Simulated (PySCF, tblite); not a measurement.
# C₄H₉NO: tautomers

Wanted: tautomers for C₄H₉NO (`CC(=O)N(C)C`).

Programs: tblite 0.8.0 and PySCF 2.14.0, with routines of our own; each step states its level. All values are computed. Atoms count from 0.

## Step 1: The system as given

15 atoms, charge 0, multiplicity 1; geometry from: start built from the parent or by distance geometry.

## Step 2: Relaxing the molecule with GFN2-xTB

Job settings and geometry (Å):

```
{"job": {"kind": "relax", "xc": "GFN2-xTB", "basis": "xTB"}, "charge": 0, "multiplicity": 1}
C      1.961600    -0.498000    -0.348900
C      0.838400     0.519400    -0.322100
O      1.109200     1.712200    -0.598800
N     -0.491200     0.203300     0.051200
C     -0.869300    -1.155700     0.443600
C     -1.481500     1.245700     0.070000
H      2.154700    -0.887300     0.661300
H      2.864700     0.089400    -0.674000
H      1.764900    -1.334600    -1.035500
H     -1.037100    -1.744200    -0.488100
H      0.023900    -1.623900     0.911800
H     -1.738500    -1.245400     1.092900
H     -1.097500     2.102200     0.710000
H     -2.449700     0.948200     0.441700
H     -1.561500     1.684700    -0.959000
```

The run is started by

```sh
$ OMP_NUM_THREADS=1 python redox_run.py task.json out
```

The driver reads the jobs from task.json and runs them one after another.

Log:

```text
step      E/eV     max force
  0    -547.96656    2.642
  1    -548.14182    2.342
  2    -548.20531    0.854
  3    -548.24715    0.610
  4    -548.29163    0.365
  5    -548.30135    0.315
  6    -548.32322    0.275
  7    -548.33005    0.262
  8    -548.33845    0.220
  9    -548.34477    0.211
 10    -548.34971    0.138
 11    -548.35170    0.109
 12    -548.35295    0.088
 13    -548.35441    0.126
 14    -548.35586    0.113
 15    -548.35675    0.070
 16    -548.35722    0.063
 17    -548.35769    0.065
 18    -548.35837    0.085
 19    -548.35918    0.083
 20    -548.35984    0.060
 21    -548.36029    0.060
 22    -548.36067    0.063
 23    -548.36104    0.055
 24    -548.36136    0.045
 25    -548.36159    0.037
 26    -548.36176    0.034
 27    -548.36189    0.026
 28    -548.36198    0.022
 29    -548.36205    0.022
 30    -548.36211    0.025
 31    -548.36220    0.036
 32    -548.36232    0.041
 33    -548.36248    0.040
 34    -548.36267    0.037
 35    -548.36291    0.043
 36    -548.36321    0.043
 37    -548.36350    0.040
 38    -548.36371    0.034
 39    -548.36387    0.033
 40    -548.36407    0.042
 41    -548.36438    0.064
 42    -548.36478    0.067
 43    -548.36520    0.056
 44    -548.36563    0.063
 45    -548.36617    0.065
 46    -548.36694    0.091
 47    -548.36788    0.095
 48    -548.36882    0.082
 49    -548.36955    0.100
 50    -548.36930    0.198
 51    -548.37144    0.121
 52    -548.37280    0.075
 53    -548.37475    0.182
 54    -548.37675    0.109
 55    -548.37897    0.091
 56    -548.38129    0.165
 57    -548.38221    0.108
 58    -548.38394    0.115
 59    -548.38619    0.267
 60    -548.38899    0.141
 61    -548.39069    0.116
 62    -548.39241    0.381
 63    -548.39634    0.100
 64    -548.39812    0.099
 65    -548.39289    0.610
 66    -548.40528    0.107
 67    -548.40803    0.110
 68    -548.39934    0.567
 69    -548.41194    0.099
 70    -548.41349    0.093
 71    -548.41518    0.164
 72    -548.41629    0.076
 73    -548.41714    0.063
 74    -548.41825    0.062
 75    -548.41860    0.046
 76    -548.41891    0.044
 77    -548.41928    0.043
 78    -548.41978    0.052
 79    -548.42040    0.066
 80    -548.42129    0.072
 81    -548.42210    0.054
 82    -548.42260    0.041
 83    -548.42289    0.037
 84    -548.42310    0.030
 85    -548.42328    0.031
 86    -548.42340    0.024
 87    -548.42347    0.021
 88    -548.42354    0.023
 89    -548.42363    0.028
 90    -548.42373    0.029
 91    -548.42383    0.022
 92    -548.42391    0.024
 93    -548.42402    0.028
 94    -548.42420    0.035
 95    -548.42442    0.042
 96    -548.42465    0.040
 97    -548.42484    0.028
 98    -548.42499    0.025
 99    -548.42510    0.024
100    -548.42518    0.025
101    -548.42523    0.017
102    -548.42525    0.015
103    -548.42527    0.013
104    -548.42529    0.013
105    -548.42531    0.015
106    -548.42532    0.008
```

The steps of the relaxation: (not every step is listed)

```
step  energy from step 0 (eV)  largest force (eV/Å)
   0                   0.0000                2.6421
   1                  -0.1753                2.3421
   2                  -0.2388                0.8545
   3                  -0.2806                0.6103
   4                  -0.3251                0.3651
   5                  -0.3348                0.3151
   6                  -0.3567                0.2753
   7                  -0.3635                0.2620
   8                  -0.3719                0.2204
  17                  -0.3911                0.0647
  26                  -0.3952                0.0336
  35                  -0.3964                0.0427
  44                  -0.3991                0.0625
  53                  -0.4082                0.1816
  62                  -0.4259                0.3805
  71                  -0.4486                0.1638
  80                  -0.4547                0.0720
  89                  -0.4571                0.0279
  98                  -0.4584                0.0253
 101                  -0.4587                0.0170
 102                  -0.4587                0.0150
 103                  -0.4587                0.0135
 104                  -0.4587                0.0125
 105                  -0.4588                0.0152
 106                  -0.4588                0.0077
```

Distances of close pairs at the start and the end, largest changes first:

| bond | before (Å) | after (Å) | change (Å) |
| --- | --- | --- | --- |
| C1–N3 | 1.417 | 1.357 | -0.060 |
| C5–H12 | 1.136 | 1.088 | -0.048 |
| C0–H7 | 1.125 | 1.087 | -0.039 |
| C1–O2 | 1.254 | 1.216 | -0.038 |
| C5–H14 | 1.122 | 1.093 | -0.029 |
| C4–H10 | 1.112 | 1.089 | -0.023 |
| N3–C4 | 1.464 | 1.442 | -0.022 |
| C4–H9 | 1.115 | 1.096 | -0.019 |

The end geometry stands in the next job.

## Step 3: Infrared spectrum with GFN2-xTB

Job settings and geometry (Å):

```
{"job": {"kind": "ir", "xc": "GFN2-xTB", "basis": "xTB"}, "charge": 0, "multiplicity": 1}
C      1.914613    -0.473516    -0.264529
C      0.880149     0.629057    -0.188114
O      1.169487     1.797887    -0.359304
N     -0.388356     0.237375     0.091694
C     -0.796320    -1.137132     0.247995
C     -1.445906     1.222497     0.096789
H      2.045537    -0.942639     0.708566
H      2.858770    -0.030096    -0.568752
H      1.622353    -1.231374    -0.987439
H     -0.924653    -1.633027    -0.720385
H     -0.071205    -1.699070     0.834450
H     -1.750011    -1.160113     0.773672
H     -0.993266     2.198467    -0.067767
H     -1.963677     1.219991     1.058485
H     -2.166340     1.017671    -0.699186
```

Log:

```text
mode    cm-1     km/mol
  1      71.3      1.01
  2     122.8      3.74
  3     162.5      0.77
  4     202.4      1.81
  5     226.2      3.76
  6     304.0      5.39
  7     396.5      4.42
  8     449.1      4.95
  9     551.2     15.68
 10     583.1      8.61
 11     773.6      2.22
 12     982.3      5.28
 13     997.4     25.68
 14    1025.2     13.30
 15    1051.6      4.16
 16    1091.8      1.33
 17    1116.9      2.81
 18    1161.7    132.35
 19    1276.1     22.06
 20    1371.8     12.39
 21    1386.3     64.29
 22    1396.7     52.60
 23    1428.1     44.02
 24    1458.2     18.13
 25    1466.2      9.21
 26    1473.8      9.91
 27    1481.0      8.75
 28    1488.7      4.26
 29    1493.0     19.99
 30    1724.8    558.81
 31    2928.5     39.95
 32    2955.9     41.42
 33    2975.5     43.85
 34    3016.0     12.89
 35    3020.2     33.77
 36    3020.7     10.47
 37    3030.8     16.28
 38    3038.0      4.77
 39    3062.1      9.51
ZPE 333.532  H(298)-E 356.328  G(298)-E 251.684 kJ/mol  S 350.98 J/(mol K)
```

The strongest bands and the atoms that carry them (share of the mass-weighted mode):

```csv
cm⁻¹,km/mol,atoms
1162,132.3,C1 35 %
1386,64.3,"H12 26 %, N3 18 %, C5 13 %, H14 11 %"
1397,52.6,"H13 15 %, H14 14 %, N3 13 %, H12 12 %"
1428,44.0,"H11 23 %, H9 20 %, H10 19 %, N3 12 %"
1725,558.8,"C1 64 %, O2 33 %"
2928,40.0,H9 92 %
2956,41.4,"H14 66 %, H13 26 %"
2976,43.9,"H13 68 %, H14 28 %"
```

## Step 4: Geometry optimisation at PBE0-D3(BJ)/def2-SVP

The job, as its differences from that of step 3:

```diff
@@ -1,2 +1,2 @@
-{"job": {"kind": "ir", "xc": "GFN2-xTB", "basis": "xTB"}, "charge": 0, "multiplicity": 1}
+{"job": {"xc": "PBE0", "basis": "def2-SVP", "d3": "d3bj", "grid": 1, "kind": "geom"}, "charge": 0, "multiplicity": 1}
 C      1.914613    -0.473516    -0.264529
```

Log:

```text
step   0  E = -287.29470296  max force = 0.013615
step   1  E = -287.29590367  max force = 0.002166
step   2  E = -287.29600554  max force = 0.000441
step   3  E = -287.29612486  max force = 0.003664
step   4  E = -287.29625563  max force = 0.001382
step   5  E = -287.29631320  max force = 0.000645
step   6  E = -287.29636065  max force = 0.000806
step   7  E = -287.29637313  max force = 0.000906
step   8  E = -287.29638004  max force = 0.000407
optimisation converged
```

It took 52 s on 1 thread of Arm Neoverse V1, shared host; peak memory 0.51 GiB.

Along the way:

```
step  energy from step 0 (eV)  largest force component (eV/Å)
   0                   0.0000                          0.7001
   1                  -0.0327                          0.1114
   2                  -0.0354                          0.0227
   3                  -0.0387                          0.1884
   4                  -0.0423                          0.0711
   5                  -0.0438                          0.0332
   6                  -0.0451                          0.0414
   7                  -0.0454                          0.0466
   8                  -0.0456                          0.0209
```

Close pairs (by a distance rule), those that changed most:

```csv
bond,before (Å),after (Å),change (Å)
C4–H11,1.089,1.106,+0.017
C1–N3,1.357,1.372,+0.015
C0–H8,1.087,1.101,+0.013
C0–H6,1.088,1.101,+0.012
C5–H13,1.092,1.104,+0.012
C5–H14,1.093,1.104,+0.011
C0–H7,1.087,1.096,+0.009
C4–H9,1.096,1.104,+0.009
```

The final coordinates are the input of the step that follows.

```
                         at the end point                value
rotational constants (GHz, main isotopes)  4.945, 3.432, 2.107
                        dipole moment (D)                 3.68
```

## Step 5: Single point (C4H9NO): PBE0-D3(BJ)/def2-TZVP

Geometry: PBE0-D3(BJ)/def2-SVP.

Job settings and geometry (Å):

```
{"job": {"kind": "sp", "xc": "PBE0", "basis": "def2-TZVP", "d3": "d3bj", "grid": 2}, "charge": 0, "multiplicity": 1}
C      1.949994    -0.504239     0.070899
C      0.916613     0.567327    -0.207305
O      1.256592     1.687259    -0.541084
N     -0.403591     0.222037    -0.067147
C     -0.883895    -1.070122     0.337939
C     -1.412406     1.223518    -0.302369
H      1.885008    -0.883195     1.102168
H      2.934057    -0.046782    -0.079204
H      1.848175    -1.361351    -0.612368
H     -1.600819    -1.469125    -0.401132
H     -0.064980    -1.791076     0.430596
H     -1.406024    -1.018656     1.311338
H     -0.911038     2.157848    -0.580399
H     -2.019913     1.390665     0.604606
H     -2.091820     0.916834    -1.116833
```

Log:

```text
coarse grid: 12072 points
cycle   1  E = -287.4786174097  dE =  7.327e-01  |g| = 8.538e-01  |ddm| = 2.717e+00
cycle   2  E = -286.9376043582  dE =  5.410e-01  |g| = 1.856e+00  |ddm| = 5.948e+00
cycle   3  E = -287.6162777967  dE = -6.787e-01  |g| = 1.867e-01  |ddm| = 5.315e+00
cycle   4  E = -287.6230546209  dE = -6.777e-03  |g| = 8.590e-02  |ddm| = 1.818e-01
cycle   5  E = -287.6245746756  dE = -1.520e-03  |g| = 2.373e-02  |ddm| = 5.703e-02
cycle   6  E = -287.6246845837  dE = -1.099e-04  |g| = 5.792e-03  |ddm| = 1.514e-02
cycle   7  E = -287.6246912068  dE = -6.623e-06  |g| = 1.045e-03  |ddm| = 6.396e-03
final grid: 115384 points
cycle   8  E = -287.6123522635  dE = -5.443e-05  |g| = 1.198e-02  |ddm| = 6.482e-02
cycle   9  E = -287.6122801908  dE =  7.207e-05  |g| = 2.273e-02  |ddm| = 2.298e-02
cycle  10  E = -287.6123796555  dE = -9.946e-05  |g| = 2.659e-03  |ddm| = 1.906e-02
cycle  11  E = -287.6123810805  dE = -1.425e-06  |g| = 2.328e-04  |ddm| = 2.663e-03
cycle  12  E = -287.6123810923  dE = -1.183e-08  |g| = 8.130e-05  |ddm| = 2.629e-04
cycle  13  E = -287.6123810935  dE = -1.174e-09  |g| = 3.415e-05  |ddm| = 1.107e-04
converged SCF energy = -287.6123810935
```

Wall time 12 s (1 thread of Arm Neoverse V1, shared host); peak memory 0.7 GiB.

## Step 6: Single point (C₄H₉NO): PBE0-D3(BJ)/def2-TZVP in methanol

Geometry: PBE0-D3(BJ)/def2-SVP.

The job, as its differences from that of step 5:

```diff
@@ -1,2 +1,2 @@
-{"job": {"kind": "sp", "xc": "PBE0", "basis": "def2-TZVP", "d3": "d3bj", "grid": 2}, "charge": 0, "multiplicity": 1}
+{"job": {"kind": "sp", "xc": "PBE0", "basis": "def2-TZVP", "d3": "d3bj", "grid": 2, "solvent": "methanol"}, "charge": 0, "multiplicity": 1}
 C      1.949994    -0.504239     0.070899
```

Log:

```text
final grid: 115384 points
cycle   1  E = -287.6224853627  dE = -1.306e-03  |g| = 6.533e-02  |ddm| = 2.672e-01
cycle   2  E = -287.6203914380  dE =  2.094e-03  |g| = 1.272e-01  |ddm| = 2.030e-01
cycle   3  E = -287.6233264352  dE = -2.935e-03  |g| = 6.033e-03  |ddm| = 1.164e-01
cycle   4  E = -287.6233338975  dE = -7.462e-06  |g| = 2.537e-03  |ddm| = 7.642e-03
cycle   5  E = -287.6233353009  dE = -1.403e-06  |g| = 7.646e-04  |ddm| = 3.307e-03
cycle   6  E = -287.6233354028  dE = -1.020e-07  |g| = 3.529e-04  |ddm| = 9.417e-04
cycle   7  E = -287.6233354275  dE = -2.470e-08  |g| = 7.029e-05  |ddm| = 2.487e-04
cycle   8  E = -287.6233354286  dE = -1.032e-09  |g| = 1.935e-05  |ddm| = 8.434e-05
converged SCF energy = -287.6233354286
```

Run time: 12 s. Hardware: 1 thread of Arm Neoverse V1, shared host; peak memory 0.8 GiB.

## Step 7: Relaxing the molecule with GFN2-xTB

This step treats C4H9NO, `C=C(O)N(C)C`.

Job settings and geometry (Å):

```
{"job": {"kind": "relax", "xc": "GFN2-xTB", "basis": "xTB"}, "charge": 0, "multiplicity": 1}
C      1.850300     0.768600    -0.415800
C      0.933500    -0.208100    -0.302800
O      1.339800    -1.509000    -0.602800
N     -0.361900    -0.068300     0.148900
C     -1.281700    -1.227200     0.133600
C     -1.021200     1.216200     0.309100
H      2.842400     0.606900    -0.778300
H      1.598700     1.808200    -0.156400
H      2.263700    -1.491600    -0.871700
H     -1.599900    -1.419000    -0.904300
H     -2.183000    -1.046700     0.716700
H     -0.819800    -2.134600     0.527300
H     -0.434700     1.879600     0.983100
H     -1.993100     1.127900     0.768800
H     -1.142000     1.713200    -0.658900
```

Log:

```text
step      E/eV     max force
  0    -547.18788    1.483
  1    -547.25951    0.551
  2    -547.28273    0.396
  3    -547.33571    0.548
  4    -547.34840    0.327
  5    -547.35787    0.219
  6    -547.36294    0.192
  7    -547.36669    0.156
  8    -547.36969    0.145
  9    -547.37197    0.164
 10    -547.37393    0.147
 11    -547.37591    0.156
 12    -547.37807    0.139
 13    -547.38011    0.110
 14    -547.38157    0.097
 15    -547.38243    0.077
 16    -547.38297    0.055
 17    -547.38341    0.051
 18    -547.38387    0.056
 19    -547.38431    0.057
 20    -547.38476    0.052
 21    -547.38530    0.055
 22    -547.38601    0.086
 23    -547.38681    0.090
 24    -547.38753    0.064
 25    -547.38814    0.059
 26    -547.38871    0.061
 27    -547.38929    0.080
 28    -547.38976    0.069
 29    -547.39009    0.042
 30    -547.39037    0.041
 31    -547.39069    0.045
 32    -547.39101    0.054
 33    -547.39126    0.042
 34    -547.39145    0.041
 35    -547.39170    0.053
 36    -547.39206    0.067
 37    -547.39251    0.065
 38    -547.39296    0.059
 39    -547.39342    0.071
 40    -547.39397    0.075
 41    -547.39474    0.084
 42    -547.39577    0.099
 43    -547.39698    0.099
 44    -547.39828    0.099
 45    -547.39953    0.103
 46    -547.40040    0.078
 47    -547.39995    0.114
 48    -547.40123    0.052
 49    -547.40149    0.045
 50    -547.40217    0.053
 51    -547.40268    0.058
 52    -547.40324    0.043
 53    -547.40347    0.024
 54    -547.40355    0.020
 55    -547.40362    0.020
 56    -547.40367    0.018
 57    -547.40371    0.016
 58    -547.40374    0.014
 59    -547.40377    0.014
 60    -547.40382    0.020
 61    -547.40387    0.025
 62    -547.40391    0.017
 63    -547.40393    0.009
```

Step by step: (not every step is listed)

| step | energy from step 0 (eV) | largest force (eV/Å) |
| --- | --- | --- |
| 0 | 0.0000 | 1.4834 |
| 1 | -0.0716 | 0.5509 |
| 2 | -0.0949 | 0.3963 |
| 3 | -0.1478 | 0.5481 |
| 4 | -0.1605 | 0.3272 |
| 5 | -0.1700 | 0.2191 |
| 6 | -0.1751 | 0.1918 |
| 7 | -0.1788 | 0.1563 |
| 8 | -0.1818 | 0.1449 |
| 13 | -0.1922 | 0.1096 |
| 18 | -0.1960 | 0.0561 |
| 23 | -0.1989 | 0.0905 |
| 28 | -0.2019 | 0.0693 |
| 33 | -0.2034 | 0.0417 |
| 38 | -0.2051 | 0.0585 |
| 43 | -0.2091 | 0.0985 |
| 48 | -0.2134 | 0.0516 |
| 53 | -0.2156 | 0.0241 |
| 58 | -0.2159 | 0.0143 |
| 59 | -0.2159 | 0.0141 |
| 60 | -0.2159 | 0.0200 |
| 61 | -0.2160 | 0.0250 |
| 62 | -0.2160 | 0.0173 |
| 63 | -0.2160 | 0.0095 |

Distances of close pairs at the start and the end, largest changes first:

| bond | before (Å) | after (Å) | change (Å) |
| --- | --- | --- | --- |
| N3–C4 | 1.480 | 1.445 | -0.034 |
| C0–H7 | 1.101 | 1.070 | -0.031 |
| C5–H12 | 1.113 | 1.089 | -0.024 |
| C1–O2 | 1.396 | 1.372 | -0.023 |
| N3–C5 | 1.453 | 1.442 | -0.011 |
| C5–H13 | 1.079 | 1.089 | +0.010 |
| C0–C1 | 1.344 | 1.336 | -0.008 |
| C0–H6 | 1.069 | 1.076 | +0.007 |

The final coordinates are the input of the step that follows.

## Step 8: Harmonic vibrations with GFN2-xTB

Job settings and geometry (Å):

```
{"job": {"kind": "ir", "xc": "GFN2-xTB", "basis": "xTB"}, "charge": 0, "multiplicity": 1}
C      1.753274     0.797098    -0.479115
C      0.928054    -0.218564    -0.209523
O      1.338478    -1.521840    -0.338851
N     -0.358208    -0.113242     0.276291
C     -1.283565    -1.198937     0.044001
C     -0.958217     1.196672     0.327061
H      2.769453     0.605051    -0.774535
H      1.463745     1.823903    -0.402913
H      2.269213    -1.518069    -0.586972
H     -1.813723    -1.090381    -0.911310
H     -2.017449    -1.219144     0.851153
H     -0.739397    -2.138644     0.039437
H     -0.328936     1.865388     0.912718
H     -1.926036     1.114479     0.818865
H     -1.105513     1.632210    -0.669786
```

Log:

```text
mode    cm-1     km/mol
  1      70.4      0.71
  2     143.7      2.86
  3     180.7      0.15
  4     219.0     17.01
  5     310.6      1.18
  6     406.7      4.24
  7     410.3    131.88
  8     476.7      3.76
  9     503.3     10.91
 10     579.3     75.24
 11     656.1      1.79
 12     728.1     29.65
 13     793.2     14.43
 14     960.1     13.52
 15    1031.8     31.95
 16    1050.2     11.73
 17    1090.9      3.71
 18    1120.7     41.54
 19    1143.5    177.11
 20    1226.7      8.95
 21    1267.4     23.13
 22    1366.0    130.25
 23    1407.7      9.77
 24    1415.2     12.51
 25    1441.4     26.49
 26    1475.2     10.26
 27    1478.9      3.29
 28    1493.3      7.81
 29    1500.7     20.20
 30    1713.6    351.92
 31    2890.2     23.05
 32    2895.1    117.17
 33    2986.8     43.36
 34    3011.0     23.15
 35    3021.0     29.51
 36    3064.6      7.47
 37    3123.2     30.02
 38    3194.1     29.72
 39    3550.4     13.83
ZPE 331.352  H(298)-E 353.829  G(298)-E 250.493 kJ/mol  S 346.59 J/(mol K)
```

The strongest bands and the atoms that carry them (share of the mass-weighted mode):

```csv
cm⁻¹,km/mol,atoms
410,131.9,H8 90 %
579,75.2,"C1 72 %, C0 11 %"
1121,41.5,"H9 22 %, H10 14 %, H14 14 %"
1144,177.1,"H8 39 %, O2 18 %, C1 11 %"
1366,130.2,"C1 31 %, N3 26 %, H7 13 %"
1714,351.9,"C1 58 %, C0 32 %"
2895,117.2,"H14 51 %, H9 42 %"
2987,43.4,H10 92 %
```

## Step 9: Optimising the geometry at PBE0-D3(BJ)/def2-SVP

This step treats C₄H₉NO, `C=C(O)N(C)C`.

The job, as its differences from that of step 8:

```diff
@@ -1,2 +1,2 @@
-{"job": {"kind": "ir", "xc": "GFN2-xTB", "basis": "xTB"}, "charge": 0, "multiplicity": 1}
+{"job": {"xc": "PBE0", "basis": "def2-SVP", "d3": "d3bj", "grid": 1, "kind": "geom"}, "charge": 0, "multiplicity": 1}
 C      1.753274     0.797098    -0.479115
```

Log:

```text
step   0  E = -287.25207018  max force = 0.019686
step   1  E = -287.25376209  max force = 0.003124
step   2  E = -287.25379487  max force = 0.007630
step   3  E = -287.25433457  max force = 0.002384
step   4  E = -287.25435643  max force = 0.001825
step   5  E = -287.25441496  max force = 0.000305
step   6  E = -287.25442368  max force = 0.000201
optimisation converged
```

It took 41 s on 1 thread of Arm Neoverse V1, shared host; peak memory 0.52 GiB.

Step by step:

| step | energy from step 0 (eV) | largest force component (eV/Å) |
| --- | --- | --- |
| 0 | 0.0000 | 1.0123 |
| 1 | -0.0460 | 0.1606 |
| 2 | -0.0469 | 0.3924 |
| 3 | -0.0616 | 0.1226 |
| 4 | -0.0622 | 0.0938 |
| 5 | -0.0638 | 0.0157 |
| 6 | -0.0640 | 0.0103 |

Distances of close pairs at the start and the end, largest changes first:

```csv
bond,before (Å),after (Å),change (Å)
C1–O2,1.372,1.355,-0.018
C0–H7,1.070,1.087,+0.017
C0–C1,1.336,1.353,+0.017
C0–H6,1.076,1.091,+0.016
C5–H14,1.098,1.110,+0.012
C4–H9,1.098,1.109,+0.011
C5–H13,1.089,1.100,+0.011
C5–H12,1.089,1.100,+0.011
```

The end geometry stands in the next job.

```csv
at the end point,value
point group (found at 0.08 Å tolerance),C1
"rotational constants (GHz, main isotopes)","4.987, 3.484, 2.157"
dipole moment (D),0.69
```

(Part 1 of 4 ends here.)
